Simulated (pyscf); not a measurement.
Routes from `[F][C]([F])([F])[O][SiH3]` + `[H]` [doublet]

Candidate steps break at most two bonds and form at most two. Each was searched with GFN2-xTB (tblite) first. Single points on ωB97X-D3(BJ)/def2-SVP structures (PySCF, gas phase). Energies: ωB97M-D3(BJ)/def2-TZVP, kJ/mol, from the separated reactants, doublet surface; ΔG‡ with ideal gas, 1 atm, RRHO with modes under 100 cm⁻¹ raised to 100, one conformer, R ln 2 for chiral ones without a mode under 150 cm⁻¹.

```
products                          type    ΔE‡     ΔE  ΔG‡ 298 K  ΔG‡ 900 K  ν‡ (cm⁻¹)
-------------------  -----------------  -----  -----  ---------  ---------  ---------
F–C•(F)–O–SiH₃ + HF      atom transfer  156.2  -34.4      182.6      241.7      1884i
HO–SiH₃ + F–C•(F)–F  substitution at O  170.2  -21.7      196.9      256.4      1725i
```

Plain bond fissions and candidates not yet searched are not listed, and one of them may be faster. Each barrier is that of the saddle found; lower ones may exist.
